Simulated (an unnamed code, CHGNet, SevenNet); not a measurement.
## Solid N₂ (N₂ molecules all aligned along c; P6₃/mmc, No. 194; start mp-672233; another form than the element's usual one): properties by level of theory

```json
[
 {"level (code)": "CHGNet 0.3.0 (CHGNet)", "equilibrium lattice constant a (Å)": "…", "lattice parameter c (Å)": "7.275"},
 {"level (code)": "CHGNet-r²SCAN (CHGNet)", "equilibrium lattice constant a (Å)": "…", "lattice parameter c (Å)": "8.474"},
 {"level (code)": "SevenNet-0 (SevenNet)", "equilibrium lattice constant a (Å)": "3.883", "lattice parameter c (Å)": "…"},
 {"level (code)": "SevenNet-l3i5 (SevenNet)", "equilibrium lattice constant a (Å)": "4.105", "lattice parameter c (Å)": "6.638"},
 {"level (code)": "PBEsol (unnamed code)", "equilibrium lattice constant a (Å)": "4.851", "lattice parameter c (Å)": "6.709"}
]
```

Problem. Fill in the missing entries.

Solution. 
- CHGNet 0.3.0 (CHGNet), equilibrium lattice constant a (Å): 3.924
- CHGNet-r²SCAN (CHGNet), equilibrium lattice constant a (Å): 3.580
- SevenNet-0 (SevenNet), lattice parameter c (Å): 6.877

Caveats: the relaxation could not lower the start's symmetry, so the cell can be a saddle point above a distorted one (CHGNet 0.3.0, CHGNet-r²SCAN, SevenNet-0, SevenNet-l3i5, PBEsol). The unnamed code's density-functional and Hartree–Fock values are scalar-relativistic unless marked +SOC, with PAW data made under PBE.

Dispersion forces largely hold a crystal of N₂ molecules together, and no level here adds a dispersion correction, so these lattice constants are unreliable as predictions for real solid nitrogen.

The computed numbers hold no vibrational or temperature effects.

A start named mp-… is a Materials Project structure, which can be a computed phase never made.

The unnamed code is a program for electronic structure.
